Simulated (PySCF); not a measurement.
**Basis-set dependence of population analyses: `C=COC(C)C`**

Species: C5H10O.
Numbering: `[CH2:1]=[CH:2][O:3][CH:4]([CH3:5])[CH3:6]` (hydrogens: H7, H8 on C1; H9 on C2; H10 on C4; H11, H12, H13 on C5; H14, H15, H16 on C6)

Cartesian coordinates in Å at the PBE0-D3(BJ)/def2-SVP level; atoms count from 1:
```xyz
16
C5H10O angstrom
C      2.2373   -0.6765    0.4482
C      1.4527    0.1148    1.1901
O      0.2419    0.6154    0.9060
C     -0.3810    0.2853   -0.3303
C     -1.3930    1.3788   -0.6010
C     -1.0107   -1.0956   -0.2587
H      1.9617   -1.0538   -0.5376
H      3.2110   -0.9644    0.8454
H      1.7755    0.4581    2.1786
H      0.3891    0.3040   -1.1241
H     -2.1488    1.4045    0.1988
H     -0.8997    2.3605   -0.6396
H     -1.9042    1.2044   -1.5589
H     -1.4951   -1.3484   -1.2138
H     -0.2625   -1.8692   -0.0369
H     -1.7743   -1.1179    0.5338
```

PBE0 throughout (PySCF), one geometry, spherical d and f functions. The structure is a single PBE0-D3(BJ)/def2-SVP conformer in the gas phase; no vibrational or solvent corrections. Atoms taken as equivalent share a column and are averaged. The first 7 of 10 kinds of atom are listed.

Mulliken charges (e):

| basis | functions | C1 | C2 | O3 | C4 | C5/C6 | H7 | H8 |
| --- | --- | --- | --- | --- | --- | --- | --- | --- |
| pcSseg-0 | 74 | -0.523 | +0.132 | -0.659 | -0.109 | -0.594 | +0.216 | +0.219 |
| cc-pVDZ | 134 | -0.155 | +0.092 | -0.256 | -0.045 | -0.036 | +0.042 | +0.043 |
| pcSseg-1 | 152 | -0.320 | +0.116 | -0.454 | -0.088 | -0.230 | +0.129 | +0.125 |
| aug-cc-pVDZ | 228 | +0.808 | +0.729 | -0.514 | +0.281 | +0.543 | -0.465 | -0.403 |
| IGLO-III | 310 | -0.308 | +0.046 | -0.244 | +0.106 | -0.370 | +0.090 | +0.102 |
| cc-pVTZ | 320 | -0.369 | +0.015 | -0.214 | +0.098 | -0.283 | +0.116 | +0.120 |

IAO charges (e):

```csv
basis,functions,C1,C2,O3,C4,C5/C6,H7,H8
pcSseg-0,74,-0.426,+0.048,-0.310,+0.071,-0.430,+0.139,+0.156
cc-pVDZ,134,-0.434,+0.069,-0.328,+0.107,-0.421,+0.140,+0.156
pcSseg-1,152,-0.435,+0.069,-0.334,+0.102,-0.419,+0.140,+0.157
aug-cc-pVDZ,228,-0.448,+0.069,-0.337,+0.105,-0.431,+0.145,+0.163
IGLO-III,310,-0.448,+0.070,-0.339,+0.104,-0.434,+0.145,+0.163
cc-pVTZ,320,-0.446,+0.071,-0.337,+0.106,-0.434,+0.145,+0.161
```

Hirshfeld charges (e):

| basis | functions | C1 | C2 | O3 | C4 | C5/C6 | H7 | H8 |
| --- | --- | --- | --- | --- | --- | --- | --- | --- |
| pcSseg-0 | 74 | -0.159 | +0.030 | -0.103 | +0.072 | -0.109 | +0.034 | +0.042 |
| cc-pVDZ | 134 | -0.162 | +0.024 | -0.087 | +0.059 | -0.117 | +0.035 | +0.041 |
| pcSseg-1 | 152 | -0.161 | +0.029 | -0.100 | +0.056 | -0.122 | +0.037 | +0.042 |
| aug-cc-pVDZ | 228 | -0.163 | +0.025 | -0.107 | +0.046 | -0.129 | +0.041 | +0.044 |
| IGLO-III | 310 | -0.162 | +0.025 | -0.106 | +0.046 | -0.128 | +0.041 | +0.043 |
| cc-pVTZ | 320 | -0.163 | +0.026 | -0.099 | +0.051 | -0.125 | +0.039 | +0.043 |

Some averages cover members that differ in this geometry, most widely: C5/C6, Mulliken in aug-cc-pVDZ +0.493 to +0.593; C5/C6, Mulliken in pcSseg-0 -0.607 to -0.581 e.

Question: Which scheme is steadiest as the basis changes?

Answer: Largest range over the bases for any column: Hirshfeld 0.03 e, IAO 0.04 e, Mulliken 1.33 e. Hirshfeld and IAO charges move least and Mulliken charges most, counted in e.

Question: How much do the charges still move between the two largest bases, IGLO-III and cc-pVTZ?

Answer: At most, over all atoms: Mulliken 0.094 e, IAO 0.002 e, Hirshfeld 0.007 e.

Question: What do the same runs give for the total energy, the frontier levels and the dipole moment?

Answer: 
```
      basis  energy (Eh)  HOMO (eV)  LUMO (eV)  μ (D)
   pcSseg-0    -270.8023      -6.54       1.17   1.16
    cc-pVDZ    -271.4372      -6.37       1.21   0.98
   pcSseg-1    -271.3918      -6.55       0.96   1.06
aug-cc-pVDZ    -271.4549      -6.55      -0.03   1.08
   IGLO-III    -271.5319      -6.56       0.68   1.07
    cc-pVTZ    -271.5185      -6.52       0.93   1.00
```

The dipole is fixed by the density alone, so its range of 0.18 D shows that the density itself changes with the basis, not only its division among atoms.

Wall-clock times with 16 atoms in the input: PBE0/pcSseg-0 NMR shielding, 6 s; PBE0/cc-pVDZ NMR shielding, 12 s; PBE0/pcSseg-1 NMR shielding, 14 s; PBE0/aug-cc-pVDZ NMR shielding, 30 s; PBE0/IGLO-III NMR shielding, 44 s; PBE0/cc-pVTZ NMR shielding, 46 s. They ran on one thread of Arm Neoverse V1 (where recorded). This isn't a like-for-like benchmark. Some hosts were shared with other jobs, which can slow a run.
